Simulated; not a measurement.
A set of related cells and their volume per atom.

Cell A: RbFeCo(CN)6 (F-43m), 15 atoms in the cell; this is a structure built by hand that this text hasn't matched to a measured one; spin state with PBE: run without spin, k-point mesh 6×6×6 on the run's own vectors.
```xyz
15
Lattice="0.0000 4.9415 4.9415 4.9415 0.0000 4.9415 4.9415 4.9415 0.0000" Properties=species:S:1:pos:R:3 pbc="T T T"
Fe     0.0000     0.0000     0.0000
Co     4.9415     4.9415     4.9415
Rb     2.4708     2.4708     2.4708
C      1.8854     4.9415     4.9415
N      3.0571     4.9415     4.9415
C      7.9976     4.9415     4.9415
N      6.8259     4.9415     4.9415
C      4.9415     1.8854     4.9415
N      4.9415     3.0571     4.9415
C      4.9415     7.9976     4.9415
N      4.9415     6.8259     4.9415
C      4.9415     4.9415     1.8854
N      4.9415     4.9415     3.0571
C      4.9415     4.9415     7.9976
N      4.9415     4.9415     6.8259
```

Cell B: RbFeCo(CN)6 (F-43m), 15 atoms in the cell; this is a structure built by hand that this text hasn't matched to a measured one; spin state with PBE: relaxed with moments of 0.6 μB on Fe and 2.7 μB on Co, parallel (4.0 μB per cell), k-point mesh 6×6×6 on the run's own vectors.
```
CELL_PARAMETERS angstrom
      0.00000     5.11940     5.11940
      5.11940     0.00000     5.11940
      5.11940     5.11940     0.00000
ATOMIC_POSITIONS crystal
  Fe 0.00000 0.00000 0.00000
  Co 0.50000 0.50000 0.50000
  Rb 0.25000 0.25000 0.25000
  C  0.81520 0.18480 0.18480
  N  0.70073 0.29927 0.29927
  C  0.18480 0.81520 0.81520
  N  0.29927 0.70073 0.70073
  C  0.18480 0.81520 0.18480
  N  0.29927 0.70073 0.29927
  C  0.81520 0.18480 0.81520
  N  0.70073 0.29927 0.70073
  C  0.18480 0.18480 0.81520
  N  0.29927 0.29927 0.70073
  C  0.81520 0.81520 0.18480
  N  0.70073 0.70073 0.29927
```

Plane-wave PAW calculations with the program, its default PAW set. Each column's cells are at rest at that level. Cells are local rest points, mostly with their start's symmetry. No Hubbard U is applied. The meshes named are those of the closing points.

Values (Å³):

```tsv
cell	PBE
A	16.09
B	17.89
```

With PBE the value of B exceeds that of A by 1.8 Å³.
